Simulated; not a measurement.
Compare A (`CC(C)=CO`) with its isomer B (`CC(C)C=O`).

Program: an electronic-structure code. Geometries: PBE0-D4/def2-TZVP. ΔE: electronic, gas phase. CBS: MP2 limit from def2 TZ/QZ plus the TZ coupled-cluster correction, frozen cores. Functionals use def2-TZVPP. B3LYP here is the variant with VWN-RPA as its local correlation; programs differ in this. One conformer a species, not always the lowest.

(1) Which is lower in electronic energy at CCSD(T)/CBS, and by how much? (An estimate is asked.)

(2) Give E(B) − E(A) in kJ/mol with MP2/def2-TZVPP, BLYP-D4, PBE0-D4, PBE-D4, CCSD(T)/def2-TZVPP, B3LYP-D4, CCSD(T)/def2-SVP. (An estimate is asked.)

(3) Does the order hold for the free energy at 298.15 K (harmonic terms from PBE0-D4)? (Estimate.)

Largest T1 diagnostic: 0.012.

Answers

(1) Computed: B, by 30.6 kJ/mol.

(2) Computed: MP2/def2-TZVPP -35.3, BLYP-D4 -30.1, PBE0-D4 -27.9, PBE-D4 -26.9, CCSD(T)/def2-TZVPP -35.6, B3LYP-D4 -29.8, CCSD(T)/def2-SVP -50.3. None reverses the order clearly.

(3) The program gave: Yes: G(B) − G(A) = -29.9 kJ/mol, for one conformer each.

Leaving LDA and LC-ωPBE aside and taking each functional with its dispersion term where it has one, the values, not all of them listed here, spread over 11.3 kJ/mol, from ωB97X-V to PBE-D4. LDA lies +12.8 kJ/mol from PBE without D4. In def2-TZVPP, CCSD(T) changes the Hartree–Fock value by +8.2 kJ/mol (the triples alone add +0.8 kJ/mol) and MP2 changes it by +8.5 kJ/mol.

Wall-clock times of runs on species here (13 atoms): BLYP-D4/def2-TZVPP single point (2 runs), 1.7 to 1.9 s each; PBE-D4/def2-TZVPP single point (2 runs), 2 to 2.3 s each; wB97X-V/def2-TZVPP single point (2 runs), 5.5 to 6.5 s each; CCSD(T)/def2-TZVPP single point (2 runs), 1.7 to 3.1 min each. They ran on 4 threads of Arm Neoverse V2 or Intel Xeon Platinum 8375C. The hosts were shared with other jobs. The program was a development build.
